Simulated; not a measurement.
Consider the hydrogenolysis of a C–N bond: `CSC(N)F` + H₂ → `CSCF` + NH₃.

Gas-phase electronic energies from the program, PBE0-D4/def2-TZVP geometries. CBS: MP2 limit from def2 TZ/QZ plus the TZ coupled-cluster correction, frozen cores. This one scheme is used for every species. DFT in def2-TZVPP. One conformer a species, not always the lowest.

```tsv
species	PBE-D4 energy (Eh)
`CSC(N)F`	-632.29218
H₂	-1.16621
`CSCF`	-576.96533
NH₃	-56.51101
```

(1) Work out ΔE.

Largest T1 diagnostic among the species: 0.011.

Answers

(1) ΔE = (-576.96533) + (-56.51101) − (-632.29218) − (-1.16621) = -0.01795 Eh = -47.1 kJ/mol. CCSD(T)/CBS gives -55.0 kJ/mol.

In def2-TZVPP, CCSD(T) changes the Hartree–Fock value by +16.7 kJ/mol (the triples alone add +4.9 kJ/mol) and MP2 changes it by +19.7 kJ/mol. The D4 term adds +7.9 kJ/mol with B3LYP and +4.2 kJ/mol with PBE0; it sums over pairs of atoms, weighted by their polarisabilities, and B3LYP, whose exchange is more repulsive, gets the larger term. From PBE to PBE0 (25 % exact exchange), in def2-TZVPP and without D4, ΔE moves by −4.0 kJ/mol.

B3LYP here is the variant with VWN-RPA as its local correlation; programs differ in this.

Wall-clock times of runs on species here (2 to 11 atoms): PBE0-D4/def2-TZVPP single point (4 runs), 0.05 to 3.5 s each; CCSD(T)/def2-TZVPP single point (4 runs), 0.1 s to 1.8 min each. They ran on 2 to 4 threads of various AMD EPYC, Arm Neoverse and Intel Xeon processors (where recorded). Some hosts were shared, and the program was a development build.
